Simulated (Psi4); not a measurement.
# CH3NO (formamide) at M06-2X/def2-TZVP (sweep point 8)

Aim: the vertical ionisation energy of CH3NO (formamide) at M06-2X/def2-TZVP (sweep point 8), from 2 runs. 

The calculation is run with Psi4 1.11.

6 further runs of the same task are left out: 4 that didn't finish, 2 set aside as unsound or not needed.

## (1) The system as given

The species is CH3NO (6 atoms), meant as a singlet with charge 0. As SMILES, `NC=O`. Geometry: relaxed at PBE0-D4/def2-TZVP. This is one conformer, not always the lowest.

Bond lengths: N1–C2 1.351 Å, C2–O3 1.206 Å, N1–H4 1.006 Å, N1–H5 1.003 Å, C2–H6 1.107 Å. Angles: N1–C2–O3 125.0°, N1–C2–H6 112.3°, O3–C2–H6 122.7°, C2–N1–H4 119.3°, C2–N1–H5 121.3°, H4–N1–H5 119.4°.

## (2) A single-point energy at M06-2X/def2-TZVP (sweep point 8)

calc.dat reads:

```
memory 1.6 GB

molecule mol {
  0 1
  N      0.135720    -0.591040    -0.333010
  C     -0.134250     0.561630     0.317700
  O     -1.227890     0.902670     0.694540
  H     -0.614220    -1.231790    -0.531520
  H      1.068760    -0.819560    -0.622490
  H      0.771890     1.178090     0.474790
  symmetry c1
}

set basis def2-TZVP
set puream true
set scf_type pk
set dft_radial_points 99
set dft_spherical_points 590

energy('m06-2x')
print_variables()
```

Command:

```
psi4 -i calc.dat -o calc.out -n 1
```

calc.out:

```text
[...]
  Running in c1 symmetry.
[...]
  Nuclear repulsion =   71.534479054465010
[...]
  Multiplicity = 1
[...]
  Nalpha       = 12
  Nbeta        = 12
[...]
    Number of basis functions: 111
[...]
   @RKS iter   1:  -169.71096168742341   -3.36096e-01   6.17378e-03 ADIIS/DIIS
[...]
   @RKS iter   9:  -169.89345592544896   -2.01069e-08   1.90634e-07 DIIS
[...]
    Orbital Energies [Eh]
    ---------------------
    Doubly Occupied:
       1A    -19.599397     2A    -14.778962     3A    -10.646118
       4A     -1.168028     5A     -1.026474     6A     -0.718311
       7A     -0.643148     8A     -0.564737     9A     -0.500544
      10A     -0.493240    11A     -0.349627    12A     -0.342077
[...]
  @RKS Final Energy:  -169.89345592544896
   => Energetics <=
    Nuclear Repulsion Energy =             71.5344790544650095
    One-Electron Energy =                -372.4366537335295675
    Two-Electron Energy =                 141.6087369832424656
    DFT Exchange-Correlation Energy =     -10.6000182296268601
    Empirical Dispersion Energy =           0.0000000000000000
    VV10 Nonlocal Energy =                  0.0000000000000000
    Total Energy =                       -169.8934559254489614
[...]
 Multipole Moments:
 ------------------------------------------------------------------------------------
     Multipole            Electronic (a.u.)      Nuclear  (a.u.)        Total (a.u.)
 ------------------------------------------------------------------------------------
 L = 1.  Multiply by 2.5417464519 to convert [e a0] to [Debye]
 Dipole X            :         -1.1052531            2.2757890            1.1705359
 Dipole Y            :          0.7260769           -1.5640516           -0.8379747
 Dipole Z            :          0.5800971           -1.2309060           -0.6508089
 Magnitude           :                                                    1.5798444
[...]
```

Run time: 35 s. Hardware: 1 thread of Intel Xeon at 2.70GHz, shared host; peak memory 0.65 GiB.

## (3) The doublet cation, same level

job.in reads:

```
memory 1600 mb

molecule {
  1 2
  N      0.135720    -0.591040    -0.333010
  C     -0.134250     0.561630     0.317700
  O     -1.227890     0.902670     0.694540
  H     -0.614220    -1.231790    -0.531520
  H      1.068760    -0.819560    -0.622490
  H      0.771890     1.178090     0.474790
  symmetry c1
}

set {
  reference uks
  puream true
  scf_type pk
  dft_radial_points 99
  dft_spherical_points 590
  maxiter 100
}

energy('m06-2x/def2-TZVP')
```

Command:

```
psi4 -n 1 job.in job.out
```

job.out:

```text
[...]
  Running in c1 symmetry.
[...]
  Nuclear repulsion =   71.534479054465010
[...]
  Multiplicity = 2
[...]
  Nalpha       = 12
  Nbeta        = 11
[...]
    Number of basis functions: 111
[...]
   @UKS iter   1:  -169.41431408353290   -3.94485e-02   4.24740e-03 ADIIS/DIIS
[...]
   @UKS iter  11:  -169.51129701945689   -4.31551e-08   3.03361e-07 DIIS
[...]
   @S^2 Observed:                7.561302579E-01
[...]
    Orbital Energies [Eh]
    ---------------------
    Alpha Occupied:
       1A    -20.031428     2A    -15.069220     3A    -10.963118
       4A     -1.570889     5A     -1.316566     6A     -1.020085
       7A     -0.950881     8A     -0.904896     9A     -0.841925
      10A     -0.838754    11A     -0.743921    12A     -0.656569
    Alpha Virtual:
      13A     -0.241605    14A     -0.141931    15A     -0.116992
      16A     -0.070448    17A     -0.066138    18A     -0.000766
      19A      0.016556    20A      0.064918    21A      0.098350
      22A      0.156555    23A      0.169923    24A      0.188650
      25A      0.209317    26A      0.237798    27A      0.302366
[...]
  @UKS Final Energy:  -169.51129701945689
   => Energetics <=
    Nuclear Repulsion Energy =             71.5344790544650095
    One-Electron Energy =                -364.6598208582398115
    Two-Electron Energy =                 134.0220671354613557
    DFT Exchange-Correlation Energy =     -10.4080223511434369
    Empirical Dispersion Energy =           0.0000000000000000
    VV10 Nonlocal Energy =                  0.0000000000000000
    Total Energy =                       -169.5112970194568902
[...]
 Multipole Moments:
 ------------------------------------------------------------------------------------
     Multipole            Electronic (a.u.)      Nuclear  (a.u.)        Total (a.u.)
 ------------------------------------------------------------------------------------
 L = 1.  Multiply by 2.5417464519 to convert [e a0] to [Debye]
 Dipole X            :         -1.2424314            2.2757890            1.0333576
 Dipole Y            :          1.1126132           -1.5640516           -0.4514384
 Dipole Z            :          0.8068143           -1.2309060           -0.4240918
 Magnitude           :                                                    1.2047732
[...]
```

Run time: 58 s. Hardware: 1 thread of Intel Xeon at 2.70GHz, shared host; peak memory 0.65 GiB.

## (4) What came out

Level: M06-2X/def2-TZVP (sweep point 8).

| quantity | value |
| --- | --- |
| singlet CH3NO: total energy | -169.89346 Eh |
| singlet CH3NO: dipole moment | 4.02 D |
| singlet CH3NO: HOMO energy | -9.31 eV |
| singlet CH3NO: LUMO energy | 1.53 eV |
| singlet CH3NO: HOMO–LUMO gap | 10.83 eV |
| doublet cation: total energy | -169.51130 Eh |
| doublet cation: HOMO energy (highest over α and β) | -17.57 eV |
| doublet cation: LUMO energy (lowest over α and β) | -11.42 eV |
| doublet cation: ⟨S²⟩ | 0.756 |
| vertical ionisation energy (to the doublet cation) | 10.399 eV |

Removing an electron at fixed nuclei costs 10.40 eV (1003 kJ/mol). The negative HOMO energy of the first species, 9.31 eV, lies 1.09 eV below that difference.
